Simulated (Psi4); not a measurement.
# UHF/cc-pVTZ run of SiH3 (silyl radical), part 2 of 2

Psi4 1.11. The steps go on from the part before.

### Step 3. The singlet cation: energy and gradient at HF/cc-pVTZ

The input, job.json:

```json
{
  "schema_name": "qcschema_input",
  "schema_version": 1,
  "molecule": {
    "schema_name": "qcschema_molecule",
    "schema_version": 2,
    "symbols": ["Si", "H", "H", "H"],
    "geometry": [0.55516374, -0.05083363, -0.30997178, 1.05664036, 1.25723479, 2.12386319, -0.42337424, -2.64873462, 0.11362923, -1.18842986, 1.44233346, -1.92750175],
    "molecular_charge": 1,
    "molecular_multiplicity": 1,
    "fix_symmetry": "c1",
    "fix_com": true,
    "fix_orientation": true
  },
  "driver": "gradient",
  "model": {
    "method": "scf",
    "basis": "cc-pVTZ"
  },
  "keywords": {
    "puream": true,
    "e_convergence": 1e-09,
    "d_convergence": 1e-08,
    "scf_type": "pk",
    "scf_properties": ["MULLIKEN_CHARGES", "DIPOLE", "QUADRUPOLE"]
  }
}
```

Run with:

```
psi4 --qcschema job.json -n 1 --memory 1600MB
```

stdout:

```text
Psi4 1.11 release

gradient() will perform analytic gradient computation.

   => Loading Basis Set <=

    Name: CC-PVTZ
    Role: ORBITAL
    Keyword: BASIS

         ---------------------------------------------------------
                                   SCF
                              RHF Reference
                        1 Threads,   1525 MiB Core
         ---------------------------------------------------------

  ==> Geometry <==

    Molecular point group: c1
    Full point group: C1

    Geometry (in Bohr), charge = 1, multiplicity = 1:

       Center              X                  Y                   Z               Mass
    ------------   -----------------  -----------------  -----------------  -----------------
         SI           0.555163740000    -0.050833630000    -0.309971780000    27.976926534650
         H            1.056640360000     1.257234790000     2.123863190000     1.007825032230
         H           -0.423374240000    -2.648734620000     0.113629230000     1.007825032230
         H           -1.188429860000     1.442333460000    -1.927501750000     1.007825032230

  Running in c1 symmetry.

  Rotational constants: A =      2.77977  B =      2.69376  C =      2.69374 [cm^-1]
  Rotational constants: A =  83335.43875  B =  80756.83782  C =  80756.22363 [MHz]
  Nuclear repulsion =   15.603296027937278

  Charge       = 1
  Multiplicity = 1
  Electrons    = 16
  Nalpha       = 8
  Nbeta        = 8

  ==> Algorithm <==

  SCF Algorithm Type is PK.
  DIIS enabled.
  MOM disabled.
  Fractional occupation disabled.
  Guess Type is SAD.
  Energy threshold   = 1.00e-09
  Density threshold  = 1.00e-08
  Integral threshold = 1.00e-12

  ==> Primary Basis <==

  Basis Set: CC-PVTZ
    Blend: CC-PVTZ
    Number of shells: 30
    Number of basis functions: 76
    Number of Cartesian functions: 84
    Spherical Harmonics?: true
    Max angular momentum: 3

  ==> Integral Setup <==

  Using in-core PK algorithm.
   Calculation information:
      Number of atoms:                   4
      Number of AO shells:              30
      Number of primitives:             84
      Number of atomic orbitals:        84
      Number of basis functions:        76

      Integral cutoff                 1.00e-12
      Number of threads:                 1

  Performing in-core PK
  Using 8564402 doubles for integral storage.
  We computed 108345 shell quartets total.
  Whereas there are 108345 unique shell quartets.

  ==> DiskJK: Disk-Based J/K Matrices <==

    J tasked:                  Yes
    K tasked:                  Yes
    wK tasked:                  No
    Memory [MiB]:             1144
    Schwarz Cutoff:          1E-12

  Minimum eigenvalue in the overlap matrix is 3.0691464641E-03.
  Reciprocal condition number of the overlap matrix is 6.3664815881E-04.
    Using symmetric orthogonalization.

  ==> Pre-Iterations <==

  SCF Guess: Superposition of Atomic Densities via on-the-fly atomic UHF (no occupation information).

   -------------------------
    Irrep   Nso     Nmo
   -------------------------
     A         76      76
   -------------------------
    Total      76      76
   -------------------------

  ==> Iterations <==

                        Total Energy        Delta E     RMS |[F,P]|

   @RHF iter SAD:  -290.10681439381210   -2.90107e+02   0.00000e+00
   @RHF iter   1:  -290.29180129199466   -1.84987e-01   2.46545e-03 DIIS/ADIIS
   @RHF iter   2:  -290.32834003721729   -3.65387e-02   4.99599e-04 DIIS/ADIIS
   @RHF iter   3:  -290.33021450452520   -1.87447e-03   1.27205e-04 DIIS/ADIIS
   @RHF iter   4:  -290.33035714491086   -1.42640e-04   3.00557e-05 DIIS
   @RHF iter   5:  -290.33036499442420   -7.84951e-06   6.82776e-06 DIIS
   @RHF iter   6:  -290.33036541148999   -4.17066e-07   5.38793e-07 DIIS
   @RHF iter   7:  -290.33036541396689   -2.47690e-09   7.83772e-08 DIIS
   @RHF iter   8:  -290.33036541402134   -5.44560e-11   1.27643e-08 DIIS
   @RHF iter   9:  -290.33036541402254   -1.19371e-12   1.94760e-09 DIIS
  Energy and wave function converged.

  ==> Post-Iterations <==

    Orbital Energies [Eh]
    ---------------------

    Doubly Occupied:

       1A    -69.127066     2A     -6.470228     3A     -4.575928
       4A     -4.573208     5A     -4.573208     6A     -0.982663
       7A     -0.758313     8A     -0.758311

    Virtual:

       9A     -0.283258    10A     -0.077396    11A     -0.077394
      12A     -0.053802    13A      0.043972    14A      0.078932
      15A      0.078933    16A      0.089578    17A      0.089579
      18A      0.134336    19A      0.212975    20A      0.212976
      21A      0.234668    22A      0.317475    23A      0.483408
      24A      0.483409    25A      0.588164    26A      0.644351
      27A      0.644352    28A      0.752593    29A      0.835076
      30A      0.835077    31A      0.878516    32A      0.878517
      33A      0.888861    34A      0.965748    35A      0.965750
      36A      1.063778    37A      1.176079    38A      1.180564
      39A      1.180569    40A      1.297031    41A      1.297034
      42A      1.325503    43A      1.360480    44A      1.527645
      45A      1.527646    46A      2.141494    47A      2.347353
      48A      2.347357    49A      2.525678    50A      2.847689
      51A      2.847699    52A      3.169920    53A      3.211028
      54A      3.211030    55A      3.362227    56A      3.367160
      57A      3.367161    58A      3.452577    59A      3.561206
      60A      3.561215    61A      3.601945    62A      3.603620
      63A      3.603623    64A      3.724333    65A      3.917866
      66A      3.917866    67A      3.966298    68A      3.997240
      69A      4.030942    70A      4.030943    71A      4.134557
      72A      4.208550    73A      4.208557    74A      4.673995
      75A      4.673999    76A      4.974822

    Final Occupation by Irrep:
              A
    DOCC [     8 ]
    NA   [     8 ]
    NB   [     8 ]

  @RHF Final Energy:  -290.33036541402254

   => Energetics <=

    Nuclear Repulsion Energy =             15.6032960279372777
    One-Electron Energy =                -428.2294746354063477
    Two-Electron Energy =                 122.2958131934465769
    Total Energy =                       -290.3303654140224808

Computation Completed

Properties will be evaluated at   0.000000,   0.000000,   0.000000 [a0]

Properties computed using the SCF density matrix

 Multipole Moments:

 ------------------------------------------------------------------------------------
     Multipole            Electronic (a.u.)      Nuclear  (a.u.)        Total (a.u.)
 ------------------------------------------------------------------------------------

 L = 1.  Multiply by 2.5417464519 to convert [e a0] to [Debye]
 Dipole X            :         -6.3560501            7.2171286            0.8610785
 Dipole Y            :          0.5819922           -0.6608372           -0.0788450
 Dipole Z            :          3.5488328           -4.0296142           -0.4807814
 Magnitude           :                                                    0.9893551

 L = 2.  Multiply by 1.3450342976 to convert [e a0^2] to [Debye ang]
 Quadrupole XX       :        -13.4964260            7.0229950           -6.4734310
 Quadrupole XY       :         -0.5307452            0.3406450           -0.1901002
 Quadrupole XZ       :         -3.2367364            2.0775612           -1.1591751
 Quadrupole YY       :        -19.2450634           10.7129370           -8.5321264
 Quadrupole YZ       :          0.2964041           -0.1902814            0.1061227
 Quadrupole ZZ       :        -17.4864538            9.5841245           -7.9023293
 Traceless XX        :          3.2462217           -2.0836905            1.1625312
 Traceless YY        :         -2.5024157            1.6062515           -0.8961642
 Traceless ZZ        :         -0.7438060            0.4774390           -0.2663670

 ------------------------------------------------------------------------------------
  Mulliken Charges: (a.u.)
   Center  Symbol    Alpha    Beta     Spin     Total
       1    SI     6.67928  6.67928  0.00000  0.64144
       2     H     0.44024  0.44024  0.00000  0.11952
       3     H     0.44024  0.44024  0.00000  0.11952
       4     H     0.44024  0.44024  0.00000  0.11952

   Total alpha =  8.00000, Total beta =  8.00000, Total charge =  1.00000

	total time  =          1 seconds =       0.02 minutes

         ------------------------------------------------------------
                                   SCF GRAD
         ------------------------------------------------------------

  ==> Geometry <==

    Molecular point group: c1
    Full point group: C1

    Geometry (in Bohr), charge = 1, multiplicity = 1:

       Center              X                  Y                   Z               Mass
    ------------   -----------------  -----------------  -----------------  -----------------
         SI           0.555163740000    -0.050833630000    -0.309971780000    27.976926534650
         H            1.056640360000     1.257234790000     2.123863190000     1.007825032230
         H           -0.423374240000    -2.648734620000     0.113629230000     1.007825032230
         H           -1.188429860000     1.442333460000    -1.927501750000     1.007825032230

  Nuclear repulsion =   15.603296027937278

  ==> Basis Set <==

  Basis Set: CC-PVTZ
    Blend: CC-PVTZ
    Number of shells: 30
    Number of basis functions: 76
    Number of Cartesian functions: 84
    Spherical Harmonics?: true
    Max angular momentum: 3

  ==> DirectJKGrad: Integral-Direct SCF Gradients <==

    Gradient:                    1
    J tasked:                  Yes
    K tasked:                  Yes
    wK tasked:                  No
    Integrals threads:           1
    Schwarz Cutoff:          1E-12

  -Total Gradient:
     Atom            X                  Y                   Z
    ------   -----------------  -----------------  -----------------
       1        0.066048734641    -0.006048043779    -0.036878759040
       2       -0.021863250235     0.002168745238     0.012542065584
       3       -0.022045413682     0.001687060175     0.012294499030
       4       -0.022140070724     0.002192238365     0.012042194426

	total time  =          2 seconds =       0.03 minutes

    Psi4 run time: 0:00:03.42
```

The result, in JSON:

```text
{
 "driver": "gradient",
 "model": {
  "method": "scf",
  "basis": "cc-pVTZ"
 },
 "success": true,
 "return_result": [0.06604873464143546, -0.0060480437786933836, -0.03687875904028712, -0.021863250235107285, 0.002168745238463568, 0.012542065584097595, -0.02204541368155044, 0.0016870601754764847, 0.012294499030079967, -0.02214007072428395, 0.002192238364627508, 0.012042194425689878],
 "properties": {
  "calcinfo_nbasis": 76,
  "calcinfo_nmo": 76,
  "calcinfo_nalpha": 8,
  "calcinfo_nbeta": 8,
  "calcinfo_natom": 4,
  "nuclear_repulsion_energy": 15.603296027937278,
  "return_energy": -290.33036541402254,
  "return_gradient": [0.06604873464143546, -0.0060480437786933836, -0.03687875904028712, -0.021863250235107285, 0.002168745238463568, 0.012542065584097595, -0.02204541368155044, 0.0016870601754764847, 0.012294499030079967, -0.02214007072428395, 0.002192238364627508, 0.012042194425689878],
  "scf_one_electron_energy": -428.22947463540635,
  "scf_two_electron_energy": 122.29581319344658,
  "scf_dipole_moment": [0.8610785406009436, -0.07884500279114026, -0.4807814175109888],
  "scf_total_energy": -290.33036541402254,
  "scf_total_gradient": [0.06604873464143546, -0.0060480437786933836, -0.03687875904028712, -0.021863250235107285, 0.002168745238463568, 0.012542065584097595, -0.02204541368155044, 0.0016870601754764847, 0.012294499030079967, -0.02214007072428395, 0.002192238364627508, 0.012042194425689878],
  "scf_iterations": 9
 }
}
```

Wall time 4.2 s (1 thread of Intel Xeon 6975P-C (Granite Rapids), shared host); peak memory 0.45 GiB.

### Step 4. Results

The summary covers parts 1 to 2.

Level: UHF/cc-pVTZ.

| quantity | value |
| --- | --- |
| doublet SiH3: total energy | -290.64029 Eh |
| doublet SiH3: dipole moment | 0.04 D |
| doublet SiH3: HOMO energy (highest over α and β) | -9.18 eV |
| doublet SiH3: LUMO energy (lowest over α and β) | 1.24 eV |
| doublet SiH3: ⟨S²⟩ | 0.755 |
| singlet cation: total energy | -290.33037 Eh |
| singlet cation: HOMO energy | -20.63 eV |
| singlet cation: LUMO energy | -7.71 eV |
| singlet cation: HOMO–LUMO gap | 12.93 eV |
| singlet cation: largest force on an atom | 3.902 eV/Å |
| vertical ionisation energy (to the singlet cation) | 8.434 eV |

**Reading.** Removing an electron at fixed nuclei costs 8.43 eV (194 kcal/mol). Mulliken charges (doublet SiH3) run from -0.04 on H2 to +0.11 on Si1; they depend strongly on the basis.
